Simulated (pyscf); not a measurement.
Single points on ωB97X-D3(BJ)/def2-SVP structures (PySCF, gas phase).

Problem. PBE/def2-TZVP puts the barrier of F–BH–Cl + hydrogen (H₂) → H₂B–Cl + hydrogen fluoride (HF) (four-centre exchange; singlet surface; B–F, H–H broken, B–H, F–H formed) at 40.4 kcal/mol and the reaction energy at +32.5 kcal/mol, from the separated reactants. What do r²SCAN/def2-TZVP, B3LYP-D3(BJ)/def2-TZVP, ωB97M-D3(BJ)/def2-TZVP give on the same structures?

Solution. r²SCAN: ΔE‡ = 43.9 kcal/mol, ΔE = +34.2 kcal/mol; B3LYP-D3(BJ): ΔE‡ = 47.6 kcal/mol, ΔE = +32.6 kcal/mol; ωB97M-D3(BJ): ΔE‡ = 46.4 kcal/mol, ΔE = +32.0 kcal/mol. PBE's barrier lies under all of them, by 3.5 to 7.1 kcal/mol. Its reaction energy lies among theirs. The same reactants have a lower exit, to H₂B–F + HCl (barrier +35.9 kcal/mol at ωB97M-D3(BJ)/def2-TZVP, against +46.4 kcal/mol here). One saddle was located; it need not be the lowest between these sides.
